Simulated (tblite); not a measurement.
Start geometry of `O=[N+]([O-])c1ccccc1` from a force field or distance geometry (Å):
```
atom  x, y, z in Å
O1     2.909   -1.119   -0.464
N2     2.270   -0.055   -0.173
O3     2.977    1.120    0.086
C4     0.854   -0.020   -0.072
C5     0.223    1.170    0.279
C6    -1.173    1.189    0.363
C7    -1.871    0.029    0.122
C8    -1.233   -1.165   -0.204
C9     0.149   -1.191   -0.301
H10    0.773    2.080    0.463
H11   -1.708    2.098    0.622
H12   -2.954    0.059    0.205
H13   -1.838   -2.075   -0.382
H14    0.620   -2.122   -0.564
```

Task: What comes out of this run: GFN2-xTB geometry optimisation, gas phase in tblite 0.8.0?

Result: 
```
atom  x, y, z in Å
O1     2.830   -1.077   -0.452
N2     2.298   -0.028   -0.159
O3     2.889    1.008    0.059
C4     0.859   -0.011   -0.060
C5     0.215    1.174    0.273
C6    -1.164    1.185    0.364
C7    -1.885    0.024    0.127
C8    -1.232   -1.155   -0.204
C9     0.146   -1.179   -0.300
H10    0.802    2.061    0.452
H11   -1.679    2.098    0.621
H12   -2.962    0.037    0.200
H13   -1.800   -2.054   -0.386
H14    0.681   -2.081   -0.556
```

The energy falls by 90.5 kJ/mol over 21 L-BFGS steps, the largest force on an atom goes from 6.60 to 0.010 eV/Å, and the atoms move by 0.055 Å rms after alignment. The bond that changes most is N2–O3 (nitro nitrogen to nitro oxygen), which shortens by 0.183 Å. Bonds longer at the end by more than 0.005 Å: 2 of 14; shorter: 7. Among the angles that change most is O1–N2–O3, from 119.4° to 124.7°. Rotational constants go from 3828, 1277, 957.3 to 4033, 1310, 989.1 MHz. The orientation of the end geometry is arbitrary; only internal coordinates are fixed.

Run on x86-64 server, one thread (shared host).

Its GFN2-xTB frequencies are all real (lowest 41 cm⁻¹).

These are computed values.
